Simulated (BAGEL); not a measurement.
# C4H5NS (5-methylthiazole): levels of theory compared

Wanted: a comparison of 4 runs (B3LYP/6-31G*, B3LYP/cc-pVDZ, PBE0/cc-pVDZ, RI-MP2/cc-pVDZ) of C4H5NS (5-methylthiazole). 

The results are computed with BAGEL 1.2.2.

## (1) The structure to begin with

C4H5NS has 11 atoms, charge 0, and is taken as a singlet. SMILES: `Cc1cncs1`. The shape is that of a PBE0-D4/def2-TZVP optimisation.

Bond lengths: C1–C2 1.487 Å, C2–C3 1.363 Å, C3–N4 1.364 Å, N4–C5 1.294 Å, C2–S6 1.717 Å, C5–S6 1.718 Å, C1–H7 1.091 Å, C1–H8 1.093 Å, C1–H9 1.093 Å, C3–H10 1.083 Å, C5–H11 1.082 Å. Some angles: C1–C2–C3 128.6°, C1–C2–S6 123.2°, C3–C2–S6 108.2°, C2–C3–N4 116.8°, C3–N4–C5 110.3°, N4–C5–S6 114.8°, C2–S6–C5 89.9°, C2–C1–H7 109.5°, C2–C1–H8 111.8°, C2–C1–H9 111.8°.

## (2) A single-point energy at B3LYP/6-31G(d) (density fitting with cc-pvqz-jkfit, spherical functions) (run 1)

The input, dft.json:

```json
{ "bagel": [

{
  "title": "molecule",
  "basis": "6-31gs.json",
  "df_basis": "cc-pvqz-jkfit",
  "angstrom": "true",
  "geometry": [
    { "atom": "C", "xyz": [   -0.180970,   -0.409870,    1.714030 ] },
    { "atom": "C", "xyz": [   -0.108710,   -0.044550,    0.274300 ] },
    { "atom": "C", "xyz": [    0.963060,   -0.105380,   -0.565450 ] },
    { "atom": "N", "xyz": [    0.757530,    0.293660,   -1.853350 ] },
    { "atom": "C", "xyz": [   -0.470800,    0.664760,   -2.018190 ] },
    { "atom": "S", "xyz": [   -1.453230,    0.550650,   -0.613020 ] },
    { "atom": "H", "xyz": [    0.795020,   -0.763170,    2.050200 ] },
    { "atom": "H", "xyz": [   -0.907720,   -1.205530,    1.895450 ] },
    { "atom": "H", "xyz": [   -0.462600,    0.443360,    2.336040 ] },
    { "atom": "H", "xyz": [    1.945980,   -0.447250,   -0.265440 ] },
    { "atom": "H", "xyz": [   -0.877540,    1.023320,   -2.954560 ] }
  ]
},
{
  "title": "ks",
  "xc_func": "b3lyp"
},
{
  "title": "print",
  "file": "orbitals.molden",
  "orbitals": "true"
}

]}
```

The basis set 6-31G* is read from a file made from the Basis Set Exchange's data (not shown).

Started as:

```bash
BAGEL_NUM_THREADS=1 BAGEL dft.json > dft.out
```

Log:

```text
* using 1 threads per process

  ===============================================================
  ===============================================================

  *** Geometry ***

  { "atom" : "C", "xyz" : [     -0.341984,     -0.774542,      3.239047 ] },
  { "atom" : "C", "xyz" : [     -0.205432,     -0.084187,      0.518352 ] },
  { "atom" : "C", "xyz" : [      1.819920,     -0.199139,     -1.068546 ] },
  { "atom" : "N", "xyz" : [      1.431524,      0.554937,     -3.502324 ] },
  { "atom" : "C", "xyz" : [     -0.889683,      1.256214,     -3.813826 ] },
  { "atom" : "S", "xyz" : [     -2.746207,      1.040578,     -1.158440 ] },
  { "atom" : "H", "xyz" : [      1.502370,     -1.442182,      3.874317 ] },
  { "atom" : "H", "xyz" : [     -1.715342,     -2.278122,      3.581881 ] },
  { "atom" : "H", "xyz" : [     -0.874187,      0.837829,      4.414476 ] },
  { "atom" : "H", "xyz" : [      3.677369,     -0.845180,     -0.501609 ] },
  { "atom" : "H", "xyz" : [     -1.658310,      1.933795,     -5.583309 ] },

  Number of auxiliary basis functions:      933

  Since a DF basis is specified, we compute 2- and 3-index integrals:
    o Being stored without compression. Storage requirement is 0.072 GB

  Number of basis functions:       98
  Number of electrons      :       52

    * METHOD: MOLECULE                             1.18

  *** Kohn-Sham DFT ***

    * Removing 23460 points whose weight is below 1.00e-10
    * Grid points: 140506

  === Nuclear Repulsion ===
   277.2357405481

       - DIIS with orbital gradients will be used.

  === KS iteration (b3lyp / 6-31gs.json) ===
      0       -555.10749696          0.15109789           0.72
      1       -502.20802315          0.17673211           0.69
      2       -489.88934246          0.20895682           0.69
      3       -581.99370019          0.13138252           0.68
      4       -599.51846650          0.10012096           0.70
      5       -592.17848452          0.11546450           0.68
[... 17 lines of this table left out ...]
     23       -608.35808089          0.00000003           0.68
     24       -608.35808089          0.00000001           0.69
    * SCF iteration converged.

    * Permanent dipole moment:
           (    0.349744,     0.080518,    -0.649962) a.u.

    * METHOD: KS                                  18.28

    * METHOD: PRINT                                0.03

  ===============================================================
```

Run time: 20 s. Hardware: 1 thread of Arm Neoverse V1, shared host; peak memory 0.67 GiB.

## (3) The energy at B3LYP/cc-pVDZ (density fitting with cc-pvqz-jkfit) (run 2)

The input, input.json:

```json
{ "bagel": [

{
  "title": "molecule",
  "basis": "cc-pvdz.json",
  "df_basis": "cc-pvqz-jkfit",
  "angstrom": true,
  "geometry": [
    { "atom": "C", "xyz": [   -0.180970,   -0.409870,    1.714030 ] },
    { "atom": "C", "xyz": [   -0.108710,   -0.044550,    0.274300 ] },
    { "atom": "C", "xyz": [    0.963060,   -0.105380,   -0.565450 ] },
    { "atom": "N", "xyz": [    0.757530,    0.293660,   -1.853350 ] },
    { "atom": "C", "xyz": [   -0.470800,    0.664760,   -2.018190 ] },
    { "atom": "S", "xyz": [   -1.453230,    0.550650,   -0.613020 ] },
    { "atom": "H", "xyz": [    0.795020,   -0.763170,    2.050200 ] },
    { "atom": "H", "xyz": [   -0.907720,   -1.205530,    1.895450 ] },
    { "atom": "H", "xyz": [   -0.462600,    0.443360,    2.336040 ] },
    { "atom": "H", "xyz": [    1.945980,   -0.447250,   -0.265440 ] },
    { "atom": "H", "xyz": [   -0.877540,    1.023320,   -2.954560 ] }
  ]
},
{ "title": "ks", "xc_func": "b3lyp" },
{ "title": "print", "file": "orbitals.molden", "orbitals": true }

]}
```

The basis set cc-pVDZ is read from a file made from the Basis Set Exchange's data (not shown).

Started as:

```bash
BAGEL_NUM_THREADS=1 BAGEL input.json > input.out
```

Log:

```text
* using 1 threads per process

  ===============================================================
  ===============================================================

  *** Geometry ***

  { "atom" : "C", "xyz" : [     -0.341984,     -0.774542,      3.239047 ] },
  { "atom" : "C", "xyz" : [     -0.205432,     -0.084187,      0.518352 ] },
  { "atom" : "C", "xyz" : [      1.819920,     -0.199139,     -1.068546 ] },
  { "atom" : "N", "xyz" : [      1.431524,      0.554937,     -3.502324 ] },
  { "atom" : "C", "xyz" : [     -0.889683,      1.256214,     -3.813826 ] },
  { "atom" : "S", "xyz" : [     -2.746207,      1.040578,     -1.158440 ] },
  { "atom" : "H", "xyz" : [      1.502370,     -1.442182,      3.874317 ] },
  { "atom" : "H", "xyz" : [     -1.715342,     -2.278122,      3.581881 ] },
  { "atom" : "H", "xyz" : [     -0.874187,      0.837829,      4.414476 ] },
  { "atom" : "H", "xyz" : [      3.677369,     -0.845180,     -0.501609 ] },
  { "atom" : "H", "xyz" : [     -1.658310,      1.933795,     -5.583309 ] },

  Number of auxiliary basis functions:      933

  Since a DF basis is specified, we compute 2- and 3-index integrals:
    o Being stored without compression. Storage requirement is 0.095 GB

  Number of basis functions:      113
  Number of electrons      :       52

    * METHOD: MOLECULE                             1.22

  *** Kohn-Sham DFT ***

    * Removing 23460 points whose weight is below 1.00e-10
    * Grid points: 140506

  === Nuclear Repulsion ===
   277.2357405481

       - DIIS with orbital gradients will be used.

  === KS iteration (b3lyp / cc-pvdz.json) ===
      0       -561.23977100          0.11180635           0.83
      1       -484.76836873          0.14066913           0.79
      2       -491.87429795          0.18542006           0.78
      3       -584.92813936          0.09211940           0.78
      4       -586.94469978          0.11159705           0.80
      5       -607.02468667          0.03934590           0.80
[... 17 lines of this table left out ...]
     23       -608.39516562          0.00000001           0.81
     24       -608.39516562          0.00000000           0.81
    * SCF iteration converged.

    * Permanent dipole moment:
           (    0.370497,     0.072829,    -0.642074) a.u.

    * METHOD: KS                                  21.02

    * METHOD: PRINT                                0.03

  ===============================================================
```

Run time: 23 s. Hardware: 1 thread of Arm Neoverse V1, shared host; peak memory 0.76 GiB.

Run 3 isn't shown in full; the table further down has it.

## (4) The energy at RI-MP2/cc-pVDZ (density fitting with cc-pvqz-jkfit) (run 4)

The input, input.json:

```json
{ "bagel" : [

{
  "title" : "molecule",
  "basis" : "cc-pvdz.json",
  "df_basis" : "cc-pvqz-jkfit",
  "angstrom" : true,
  "geometry" : [
    { "atom" : "C", "xyz" : [   -0.180970,   -0.409870,    1.714030 ] },
    { "atom" : "C", "xyz" : [   -0.108710,   -0.044550,    0.274300 ] },
    { "atom" : "C", "xyz" : [    0.963060,   -0.105380,   -0.565450 ] },
    { "atom" : "N", "xyz" : [    0.757530,    0.293660,   -1.853350 ] },
    { "atom" : "C", "xyz" : [   -0.470800,    0.664760,   -2.018190 ] },
    { "atom" : "S", "xyz" : [   -1.453230,    0.550650,   -0.613020 ] },
    { "atom" : "H", "xyz" : [    0.795020,   -0.763170,    2.050200 ] },
    { "atom" : "H", "xyz" : [   -0.907720,   -1.205530,    1.895450 ] },
    { "atom" : "H", "xyz" : [   -0.462600,    0.443360,    2.336040 ] },
    { "atom" : "H", "xyz" : [    1.945980,   -0.447250,   -0.265440 ] },
    { "atom" : "H", "xyz" : [   -0.877540,    1.023320,   -2.954560 ] }
  ]
},
{
  "title" : "hf"
},
{
  "title" : "mp2",
  "ncore" : 10
}

]}
```

The basis set cc-pVDZ is read from a file made from the Basis Set Exchange's data (not shown).

Started as:

```bash
BAGEL_NUM_THREADS=1 BAGEL input.json > input.out
```

Log:

```text
* using 1 threads per process

  ===============================================================
  ===============================================================

  *** Geometry ***

  { "atom" : "C", "xyz" : [     -0.341984,     -0.774542,      3.239047 ] },
  { "atom" : "C", "xyz" : [     -0.205432,     -0.084187,      0.518352 ] },
  { "atom" : "C", "xyz" : [      1.819920,     -0.199139,     -1.068546 ] },
[... 7 lines of this table left out ...]
  { "atom" : "H", "xyz" : [     -1.658310,      1.933795,     -5.583309 ] },

  Number of auxiliary basis functions:      933

  Since a DF basis is specified, we compute 2- and 3-index integrals:
    o Being stored without compression. Storage requirement is 0.095 GB

  Number of basis functions:      113
  Number of electrons      :       52

    * METHOD: MOLECULE                             1.22

  *** RHF ***

  === Nuclear Repulsion ===
   277.2357405481

      * DIIS with orbital gradients will be used.

  === RHF iteration (cc-pvdz.json) ===
      0       -606.12260561          0.01328795           0.30
      1       -606.26509201          0.00980073           0.28
      2       -606.35654732          0.00181723           0.28
[... 14 lines of this table left out ...]
     17       -606.36219486          0.00000001           0.29
    * SCF iteration converged.

    * Permanent dipole moment:
           (    0.379149,     0.065210,    -0.622133) a.u.

    * METHOD: HF                                   5.66

  *** RHF ***

  === Nuclear Repulsion ===
   277.2357405481

      * DIIS with orbital gradients will be used.

  === RHF iteration (cc-pvdz.json) ===
      0       -606.36219486          0.00000000           0.29
    * SCF iteration converged.

    * Permanent dipole moment:
           (    0.379150,     0.065210,    -0.622134) a.u.

  === DF-MP2 calculation ===

    * freezing 10 orbitals
    * 3-index integral transformation done
    * assembly done

      MP2 correlation energy:   -0.8319242476      0.22

      MP2 total energy:       -607.1941191123

    * METHOD: MP2                                  0.83

  ===============================================================
```

It took 8.1 s on 1 thread of Arm Neoverse V1, shared host; peak memory 0.29 GiB.

## (5) Overview of the runs

```
run                                                                   level  frozen core orbitals  energy (Eh)  dipole moment (D)  HOMO energy (eV)  LUMO energy (eV)  wall time
  1  B3LYP/6-31G* (density fitting with cc-pvqz-jkfit, spherical functions)                     –  -608.358081               1.89             -6.57             -0.53       20 s
  2                      B3LYP/cc-pVDZ (density fitting with cc-pvqz-jkfit)                     –  -608.395166               1.89             -6.64             -0.61       23 s
  3                       PBE0/cc-pVDZ (density fitting with cc-pvqz-jkfit)                     –  -608.001003               1.91             -6.91             -0.46       21 s
  4                     RI-MP2/cc-pVDZ (density fitting with cc-pvqz-jkfit)                    10  -607.194119                  –                 –                 –      8.1 s
```

## (6) Summary of results

```
                                           quantity          value
                                run 4: total energy  -607.19412 Eh
run 4: correlation energy (10 core orbitals frozen)     -831.9 mEh
```

**Reading.** Over runs 1, 2, 3 the dipole moment (its size) runs from 1.89 D (B3LYP/6-31G*) to 1.91 D (PBE0/cc-pVDZ). The two ends differ in method and basis. Over runs 1, 2, 3 the HOMO–LUMO gap runs from 6.03 eV (B3LYP/cc-pVDZ) to 6.44 eV (PBE0/cc-pVDZ). Totals of different functionals can't be ranked against each other. All runs together took 71 s, the longest 23 s.
